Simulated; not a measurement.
BiClO in space group P4/nmm (No. 129; Bi on 2c, Cl on 2c, O on 2a), DFT-LDA with PAW potentials, all energies at zero smearing, with the estimated change up to a 700 eV cutoff added, with one set of potentials and settings (totals compare only within such a set). Cell of 6 atoms (2 Bi, 2 Cl, 2 O): -27373.229 eV.

| element | reference phase | E (eV/atom) |
|---|---|---|
| Bi | R-3m, 2 atoms in the cell | -12085.8651 |
| Cl | Cmce, 4 atoms in the cell | -1044.0601 |
| O | C2/m, 4 atoms in the cell, spin-polarised | -552.6518 |

Formation energy per atom, worked out: (-27373.229 − 2×(-12085.8651) − 2×(-1044.0601) − 2×(-552.6518))/6 = -1.346 eV/atom (-130 kJ per mol of atoms), at 0 K, without zero-point energy or fitted corrections.

Measured, for comparison: ΔH_f (eV/atom) -1.27 [room temperature; 298 K; as given in CRC Handbook of Chemistry and Physics, Standard Thermodynamic Properties of Chemical Substances] against -1.35. The calculation is for a static lattice.

The workflow started from a Materials Project entry (that database holds measured and hypothetical structures alike); the Crystallography Open Database files this formula in space group No. 129, but the cells were not matched. Whether it is the stable phase at ambient conditions was not checked. The cell was relaxed with LDA under the symmetry of its start; phonons on a q-mesh show no instability. A crystal of weakly bound layers computed without a dispersion correction: the cell and the soft elastic constants depend strongly on that. The references are the lowest solids computed at this level, not always the standard phases (solids in place of the gases). Scalar-relativistic: spin–orbit coupling is off unless named, which matters more the heavier the elements.

Potentials: the later of the program's two PAW sets.
